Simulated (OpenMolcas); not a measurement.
# A workflow on CF3 (trifluoromethyl radical)

We compute a series of 11 runs (ROHF/ANO-R0, CASSCF(5,5)/ANO-R1, CASPT2[IPEA 0.5](5,5)/ANO-R1, CASPT2[IPEA 0.1](5,5)/ANO-R1, CASPT2(5,5)/ANO-R1, CASPT2[IPEA 0](5,5)/ANO-R1, RASSCF(5,5)/ANO-R1) of CF3. 

Program for the calculation: OpenMolcas 26.06.

1 further run of the same task is left out (it didn't finish).

## (1) Starting point

The species is CF3 (4 atoms), meant as a doublet with charge 0. As SMILES, `F[C](F)F`. The shape is that of a PBE0-D4/def2-TZVP optimisation.

Bond lengths: F1–C2 1.313 Å, C2–F3 1.313 Å, C2–F4 1.313 Å. Angles: F1–C2–F3 111.4°, F1–C2–F4 111.4°, F3–C2–F4 111.4°.

## (2) The energy at ROHF/ANO-R0 (sfX2C) (run 1)

File step1.input:

```
&GATEWAY
  Coord
  4
  bohr
  F     -2.31963882     0.04705418     0.50153331
  C     -0.07464418    -0.11243870    -0.54178448
  F      1.24514054    -1.97457483     0.42953475
  F      1.14914246     2.03995935    -0.38909461
  Basis
  ANO-R0
  Group
  NoSym

&SEWARD

&SCF
  UHF
  Spin
  2
  PrOrbitals
  1 1

&RASSCF
  FileOrb
  $Project.UnaOrb
  Spin
  2
  Nactel
  1 0 0
  Inactive
  16
  Ras2
  1
  OutOrbitals
  Canonical
  OrbListing
  Nothing
```

Run with:

```bash
export MOLCAS_MEM=1860
pymolcas step1.input > step1.log
```

Log, shortened:

```text
--- Start Module: gateway ---
[...]
--- Stop Module: gateway /rc=_RC_ALL_IS_WELL_ ---
[...]
      Basis functions           20
[...]
--- Start Module: scf ---
[...]
       Convergence after  11 Iterations
[...]
::    Total SCF energy                               -336.1018875260
[...]
      Total spin, S                                     0.5028084198
[...]
--- Stop Module: scf /rc=_RC_ALL_IS_WELL_ ---
--- Start Module: rasscf ---
[...]
      Number of active orbitals                  1
[...]
      Spin quantum number                      0.5
[...]
      Active orbitals                            1
[...]
      Number of CSFs                             1
[...]
      Number of root(s) required                 1
[...]
      Convergence after  7 iterations
[...]
      printout of CI-coefficients larger than  0.05 for root  1
      energy=    -336.100346
      conf/sym  1     Coeff  Weight
             1  u   1.00000 1.00000
      Natural orbitals and occupation numbers for root  1
      sym 1:   1.000000
      ************************************************************************************************************************
      *                                                    Final results                                                     *
[...]
::    RASSCF root number  1 Total energy:   -336.10034556
[...]
      Total electronic charge=   33.000000
      Total            charge=   -0.000000
[...]
      Dipole Moment (debye):
      Origin of the operator (angstrom)=    0.0040    0.0060    0.0291
                   X= -2.2376E-02               Y= -3.4175E-02               Z= -1.6250E-01           Total=  1.6756E-01
      Quadrupole Moment (debye*angstrom):
[...]
--- Stop Module: rasscf /rc=_RC_ALL_IS_WELL_ ---
[...]
```

Run time: 2.1 s. Hardware: 1 thread of Intel Xeon 6975P-C (Granite Rapids), shared host; peak memory 0.38 GiB.

## (3) The vertical excitations at CASSCF(5,5)/ANO-R1 (sfX2C, 5 states averaged) (run 2)

File step2.inp:

```
* CF3 CASSCF

&GATEWAY
 Coord
 4
 bohr
 F     -2.31963882     0.04705418     0.50153331
 C     -0.07464418    -0.11243870    -0.54178448
 F      1.24514054    -1.97457483     0.42953475
 F      1.14914246     2.03995935    -0.38909461
 Basis
 ANO-R0
 Group
 NoSym

&SEWARD

&RASSCF
 FileOrb
 $CurrDir/step1.RasOrb
 Alter
 2
 1 5 15
 1 11 16
 Spin
 2
 Nactel
 5 0 0
 Inactive
 14
 Ras2
 5
 CIRoot
 5 5 1
 OrbListing
 Nothing
>>> COPY $Project.RunFile RUNFIL1
>>> COPY $Project.RasOrb INPORB

&GATEWAY
 Coord
 4
 bohr
 F     -2.31963882     0.04705418     0.50153331
 C     -0.07464418    -0.11243870    -0.54178448
 F      1.24514054    -1.97457483     0.42953475
 F      1.14914246     2.03995935    -0.38909461
 Basis
 ANO-R1
 Group
 NoSym

&SEWARD
>>> COPY $Project.RunFile RUNFIL2

&EXPBAS

&RASSCF
 FileOrb
 $Project.ExpOrb
 Spin
 2
 Nactel
 5 0 0
 Inactive
 14
 Ras2
 5
 CIRoot
 5 5 1
 OrbListing
 Nothing
 OrbAppear
 Compact
```

Run with:

```bash
export MOLCAS_MEM=1860
pymolcas step2.inp > step2.log
```

Log:

```text
--- Start Module: gateway ---

                                              &GATEWAY

                       available to each process: 1.9 GB of memory, 1 thread

++    Symmetry information:
      ---------------------

                    Character Table for C1

                             E
                    a        1  x, y, xy, Rz, z, xz, Ry, yz, Rx, I
--

++    Basis set information:
      ----------------------

      Basis set label: F.ANO-R...2S1P.

      Electronic valence basis set:
      ------------------
      Associated Effective Charge   9.000000 au
      Associated Actual Charge      9.000000 au
      Nuclear Model: Finite nucleus - Gaussian distribution
        Gaussian exponent, Xi/bohr**(-2):  5.35469E+08

      Shell  nPrim  nBasis  Cartesian Spherical Contaminant
         s      13       2        X
         p       8       1        X

      Basis set label: C.ANO-R...2S1P.

      Electronic valence basis set:
      ------------------
      Associated Effective Charge   6.000000 au
      Associated Actual Charge      6.000000 au
      Nuclear Model: Finite nucleus - Gaussian distribution
        Gaussian exponent, Xi/bohr**(-2):  6.80775E+08

      Shell  nPrim  nBasis  Cartesian Spherical Contaminant
         s      12       2        X
         p       7       1        X

      Basis set label: F.ANO-R...2S1P.

      Electronic valence basis set:
      ------------------
      Associated Effective Charge   9.000000 au
      Associated Actual Charge      9.000000 au
      Nuclear Model: Finite nucleus - Gaussian distribution
        Gaussian exponent, Xi/bohr**(-2):  5.35469E+08

      Shell  nPrim  nBasis  Cartesian Spherical Contaminant
         s      13       2        X
         p       8       1        X
--

++    Molecular structure info:
      -------------------------

                    ************************************************
                    **** Cartesian Coordinates / bohr, angstrom ****
                    ************************************************

     Center  Label                x              y              z                     x              y              z
        1      F1              -2.319639       0.047054       0.501533             -1.227500       0.024900       0.265400
        2      C2              -0.074644      -0.112439      -0.541784             -0.039500      -0.059500      -0.286700
        3      F3               1.245141      -1.974575       0.429535              0.658900      -1.044900       0.227300
        4      F4               1.149142       2.039959      -0.389095              0.608100       1.079500      -0.205900

                    ***************************************
                    *    InterNuclear Distances / bohr    *
                    ***************************************

               1 F1            2 C2            3 F3            4 F4
    1 F1       0.000000
    2 C2       2.480716        0.000000
    3 F3       4.098758        2.480493        0.000000
    4 F4       4.098455        2.480682        4.098275        0.000000

                    *******************************************
                    *    InterNuclear Distances / angstrom    *
                    *******************************************

               1 F1            2 C2            3 F3            4 F4
    1 F1       0.000000
    2 C2       1.312738        0.000000
    3 F3       2.168969        1.312620        0.000000
    4 F4       2.168809        1.312721        2.168713        0.000000

                    **************************************
                    *    Valence Bond Angles / degree    *
                    **************************************
                          Atom centers                 Phi
                      1 F1       2 C2       3 F3       111.41
                      1 F1       2 C2       4 F4       111.39
                      3 F3       2 C2       4 F4       111.39
--

            Nuclear Potential Energy            124.59602656 au

--- Stop Module: gateway /rc=_RC_ALL_IS_WELL_ ---

--- Start Module: seward ---

                                              &SEWARD

                       available to each process: 1.9 GB of memory, 1 thread

               SEWARD will generate:
                  Multipole Moment integrals up to order  2
                  Kinetic Energy integrals
                  Nuclear Attraction integrals (finite nuclei - Gaussian type)
                  One-Electron Hamiltonian integrals
                  Velocity integrals
                  Relativistic X2C integrals
                  Orbital angular momentum around (  0.0076   0.0114   0.0550 )
                  Velocity quadrupole around (  0.0076   0.0114   0.0550 )
                  Atomic mean-field integrals
                  Two-Electron Repulsion integrals

                   Integrals are discarded if absolute value <: 1.00E-14
                   Integral cutoff threshold is set to       <: 1.00E-16

            Nuclear Potential Energy            124.59602656 au

      Basis set specifications :
      Symmetry species         a
      Basis functions           20

--- Stop Module: seward /rc=_RC_ALL_IS_WELL_ ---

--- Start Module: rasscf ---

                                              &RASSCF

                       available to each process: 1.9 GB of memory, 1 thread

      Header of the ONEINT file:
      --------------------------

      OrdInt status: non-squared

[... 49 lines left out ...]
      weights                                0.200 0.200 0.200 0.200 0.200
[... 37 lines left out ...]
 ###    WARNING: Large orbital rotation.                                     ###
[... 3 lines left out ...]
 ###    WARNING: Large orbital rotation.                                     ###
[... 7 lines left out ...]
      Convergence after 46 iterations
[... 10 lines left out ...]
      printout of CI-coefficients larger than  0.05 for root  1
[... 1 line left out ...]
      conf/sym  11111     Coeff  Weight
[... 8 lines left out ...]
      energy=    -335.826974
[... 7 lines left out ...]
      printout of CI-coefficients larger than  0.05 for root  3
[... 1 line left out ...]
      conf/sym  11111     Coeff  Weight
[... 7 lines left out ...]
      energy=    -335.705657
[... 7 lines left out ...]
      printout of CI-coefficients larger than  0.05 for root  5
[... 1 line left out ...]
      conf/sym  11111     Coeff  Weight
[... 9 lines left out ...]
      Natural orbitals and occupation numbers for root  2
[... 5 lines left out ...]
      Natural orbitals and occupation numbers for root  4
[... 6 lines left out ...]
      *                                                    Final results                                                     *
[... 6 lines left out ...]
      RASSCF energy for state  5                   -335.68161845
[... 12 lines left out ...]
::    RASSCF root number  1 Total energy:   -336.11567651
[... 1 line left out ...]
::    RASSCF root number  3 Total energy:   -335.76750562
[... 1 line left out ...]
::    RASSCF root number  5 Total energy:   -335.68161845
[... 29 lines left out ...]
      Dipole Moment (debye):
[... 94 lines left out ...]
      Dipole Moment (debye):
[... 91 lines left out ...]
      Dipole Moment (debye):
[... 93 lines left out ...]
      Dipole Moment (debye):
[... 93 lines left out ...]
      Dipole Moment (debye):
[... 67 lines left out ...]
      Natural orbitals for root   2 are written to the RASORB.2 file
[... 1 line left out ...]
      Natural orbitals for root   4 are written to the RASORB.4 file
[... 1 line left out ...]
      Spin density orbitals for root   1 are written to the SPDORB.1 file
[... 1 line left out ...]
      Spin density orbitals for root   3 are written to the SPDORB.3 file
[... 1 line left out ...]
      Spin density orbitals for root   5 are written to the SPDORB.5 file
[... 228 lines left out ...]
      weights                                0.200 0.200 0.200 0.200 0.200
[... 37 lines left out ...]
      Convergence after 48 iterations
[... 10 lines left out ...]
      printout of CI-coefficients larger than  0.05 for root  1
[... 1 line left out ...]
      conf/sym  11111     Coeff  Weight
[... 6 lines left out ...]
      energy=    -336.183133
[... 6 lines left out ...]
      printout of CI-coefficients larger than  0.05 for root  3
[... 1 line left out ...]
      conf/sym  11111     Coeff  Weight
[... 7 lines left out ...]
      energy=    -336.111342
[... 7 lines left out ...]
      printout of CI-coefficients larger than  0.05 for root  5
[... 1 line left out ...]
      conf/sym  11111     Coeff  Weight
[... 8 lines left out ...]
      Natural orbitals and occupation numbers for root  2
[... 5 lines left out ...]
      Natural orbitals and occupation numbers for root  4
[... 6 lines left out ...]
      *                                                    Final results                                                     *
[... 6 lines left out ...]
      RASSCF energy for state  5                   -336.09242255
[... 12 lines left out ...]
::    RASSCF root number  1 Total energy:   -336.50173573
[... 1 line left out ...]
::    RASSCF root number  3 Total energy:   -336.16561627
[... 1 line left out ...]
::    RASSCF root number  5 Total energy:   -336.09242255
[... 29 lines left out ...]
      Dipole Moment (debye):
[... 92 lines left out ...]
      Dipole Moment (debye):
[... 92 lines left out ...]
      Dipole Moment (debye):
[... 60 lines left out ...]
--

      Von Neumann Entropy (Root   4) =  1.24593

      Mulliken population analysis for root number:  4
      -----------------------------------------------

++    Molecular charges:
      ------------------

      Mulliken charges per centre
      ---------------------------

                F1      C2      F3      F4
      Total    9.2646  5.1430  9.2638  9.3286

      N-E     -0.2646  0.8570 -0.2638 -0.3286

      Total electronic charge=   33.000000

      Total            charge=   -0.000000
--

      Expectation values of various properties for root number:  4
      -----------------------------------------------------------

++    Molecular properties:
      ---------------------

      Charge (e):
                      =   -0.0000
      Dipole Moment (debye):
      Origin of the operator (angstrom)=    0.0040    0.0060    0.0291
                   X= -6.4333E-01               Y= -1.1090E+00               Z= -1.1394E+00           Total=  1.7152E+00
      Quadrupole Moment (debye*angstrom):
      Origin of the operator (angstrom)=    0.0040    0.0060    0.0291
                  XX= -2.4026E+01              XY= -1.4940E-01              XZ=  6.3079E-01              YY= -2.4251E+01
                  YZ=  1.0065E+00              ZZ= -2.0943E+01
      In traceless form (debye*angstrom)
                  XX= -1.4288E+00              XY= -2.2410E-01              XZ=  9.4619E-01              YY= -1.7668E+00
                  YZ=  1.5097E+00              ZZ=  3.1956E+00
--

      Mulliken spin population analysis for root number:  4
      ---------------------------------------------------

++    Molecular charges:
      ------------------

      Mulliken spin population per centre
      ---------------------------

                F1      C2      F3      F4
      Total    0.0955  0.3097  0.0947  0.5001

      Total electronic spin=    1.000000
--

      LoProp population analysis for root number:  4
      -----------------------------------------------

++    LoProp analysis:
      ----------------

++    Static properties:
      ------------------

      LoProp Charges per center

                   F1       C2       F3       F4
      Nuclear      9.0000   6.0000   9.0000   9.0000
      Electronic  -9.2290  -5.4402  -9.2285  -9.1024

      Total       -0.2290   0.5598  -0.2285  -0.1024
--

      Natural Bond Order analysis for root number:  4

++    Natural Bond Order analysis
      ---------------------------
      Based on LoProp computed density
      -------------------------------------------------------------------------------------
      Atom A       Atom B       Bond Order
      -------------------------------------------------------------------------------------
      NBO located      1.000 non-bonded electrons on atom F1
      NBO located      0.990 non-bonded electrons on atom F1
      NBO located      0.994 non-bonded electrons on atom C2
      NBO located      1.000 non-bonded electrons on atom F3
      NBO located      1.000 non-bonded electrons on atom F4
      The remaining   12.567 electrons are to be considered as diffuse
--

--

      Von Neumann Entropy (Root   5) =  0.62669

      Mulliken population analysis for root number:  5
      -----------------------------------------------

++    Molecular charges:
      ------------------

      Mulliken charges per centre
      ---------------------------

                F1      C2      F3      F4
      Total    9.3176  5.2314  9.3163  9.1346

      N-E     -0.3176  0.7686 -0.3163 -0.1346

      Total electronic charge=   33.000000

      Total            charge=   -0.000000
--

      Expectation values of various properties for root number:  5
      -----------------------------------------------------------

++    Molecular properties:
      ---------------------

      Charge (e):
                      =   -0.0000
      Dipole Moment (debye):
      Origin of the operator (angstrom)=    0.0040    0.0060    0.0291
                   X=  2.1823E-01               Y=  4.3456E-01               Z= -1.6811E+00           Total=  1.7500E+00
      Quadrupole Moment (debye*angstrom):
      Origin of the operator (angstrom)=    0.0040    0.0060    0.0291
                  XX= -2.4195E+01              XY=  1.8477E+00              XZ=  7.2882E-01              YY= -2.2013E+01
                  YZ=  1.0418E+00              ZZ= -1.8710E+01
      In traceless form (debye*angstrom)
                  XX= -3.8338E+00              XY=  2.7716E+00              XZ=  1.0932E+00              YY= -5.6085E-01
                  YZ=  1.5626E+00              ZZ=  4.3947E+00
--

      Mulliken spin population analysis for root number:  5
      ---------------------------------------------------

++    Molecular charges:
      ------------------

      Mulliken spin population per centre
      ---------------------------

                F1      C2      F3      F4
      Total    0.1813  0.6382  0.1799  0.0006

      Total electronic spin=    1.000000
--

      LoProp population analysis for root number:  5
      -----------------------------------------------

++    LoProp analysis:
      ----------------

++    Static properties:
      ------------------

      LoProp Charges per center

                   F1       C2       F3       F4
      Nuclear      9.0000   6.0000   9.0000   9.0000
      Electronic  -9.2816  -5.3647  -9.2805  -9.0732

      Total       -0.2816   0.6353  -0.2805  -0.0732
--

      Natural Bond Order analysis for root number:  5

++    Natural Bond Order analysis
      ---------------------------
      Based on LoProp computed density
      -------------------------------------------------------------------------------------
      Atom A       Atom B       Bond Order
      -------------------------------------------------------------------------------------
      NBO located      1.000 non-bonded electrons on atom F1
      NBO located      0.990 non-bonded electrons on atom F1
      NBO located      0.996 non-bonded electrons on atom C2
      NBO located      1.000 non-bonded electrons on atom F3
      NBO located      1.009 non-bonded electrons on atom F3
      NBO located      1.000 non-bonded electrons on atom F4
      NBO located      0.949 non-bonded electrons on atom F4
      The remaining   10.520 electrons are to be considered as diffuse
--

--

      Average orbitals are written to the RASORB file
      Natural orbitals for root   1 are written to the RASORB.1 file
      Natural orbitals for root   2 are written to the RASORB.2 file
      Natural orbitals for root   3 are written to the RASORB.3 file
      Natural orbitals for root   4 are written to the RASORB.4 file
      Natural orbitals for root   5 are written to the RASORB.5 file
      Spin density orbitals for root   1 are written to the SPDORB.1 file
      Spin density orbitals for root   2 are written to the SPDORB.2 file
      Spin density orbitals for root   3 are written to the SPDORB.3 file
      Spin density orbitals for root   4 are written to the SPDORB.4 file
      Spin density orbitals for root   5 are written to the SPDORB.5 file

--- Stop Module: rasscf /rc=_RC_ALL_IS_WELL_ ---
           step2.RasOrb step2.RasOrb.1 step2.RasOrb.2 step2.RasOrb.3 step2.RasOrb.4 step2.RasOrb.5 step2.rasscf.h5 step2.SpdOrb.1 step2.SpdOrb.2 step2.SpdOrb.3 step2.SpdOrb.4
           step2.SpdOrb.5 xmldump
--- Module rasscf spent 4 seconds ---

.##################.
.# Happy landing! #.
.##################.

    Timing: Wall=10.50 User=8.81 System=1.60
```

Wall time 11 s (1 thread of Intel Xeon 6975P-C (Granite Rapids), shared host); peak memory 0.39 GiB.

The roots found:

```tsv
excited state	energy (eV)
1	8.670
2	9.146
3	10.623
4	11.138
```

Runs 3 to 8 aren't shown in full; the table further down has their settings and results.

(Continued in part 2 of 2.)
